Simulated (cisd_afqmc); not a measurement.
Input (AFQMC/CISD/cc-pVDZ; cisd_afqmc is a phaseless AFQMC code with CISD trial states that reads the integrals written by the unnamed code):

Unnamed-code input:
```python
import cisd_afqmc

open("ham.yaml", "w").write("""\
crystal:
  periodic: [false, false, false]
  atoms:
    - {symbol: F, position_ang: [-0.00000000, -0.00000000, -0.09227489]}
    - {symbol: H, position_ang: [0.00000000, 0.00000000, 0.83047397]}
basis:
  gaussian:
    orbitals: cc-pVDZ
magnetization: {spin_polarized: false}
correlation: {method: ccsd, electrons: outside_noble_gas, hamiltonian_folder: ham}
""")
rep = cisd_afqmc.dft("ham.yaml")
e_ccsd = rep["correlation"]["coupled_cluster"]["energy"]["hartree"]
out = cisd_afqmc.run("ham", e_ccsd, trial="CISD", walkers=2000, populations=1, threads=12, dt=0.005, steps=40, early=24, settle=10, least=100,
    cut=5e-5, rank_cut=2e-4, target=0.0004, seconds=1000, seed=4, memory=62639, gpu=True)
```

Output:

```
orbitals 18, occupied [4], factors 87 of 173, rank of the doubles 41 of 56
E(HF) = -100.019159
E(CCSD) on the cut factors = -100.226213, shift to the whole factors -0.000001
Energy of the trial state on the determinant = -100.226363
  tau behind 7.2 of longer steps, mean of the populations' last blocks
   2.0  -100.22884
   4.0  -100.22875
   6.0  -100.22879
   8.0  -100.22882
  10.0  -100.22869
  12.0  -100.22877
  14.0  -100.22830
  16.0  -100.22859
  18.0  -100.22893
  20.0  -100.22884
  22.0  -100.22854
blocks 100 (0 outliers left out), error by blocks joined: 1: 0.00005, 2: 0.00005, 4: 0.00006, 8: 0.00008
E(AFQMC/CISD) = -100.22870 +/- 0.00008
```

The error still grows at the longest joins of blocks, or few joins were possible, so the printed bar may be too narrow.
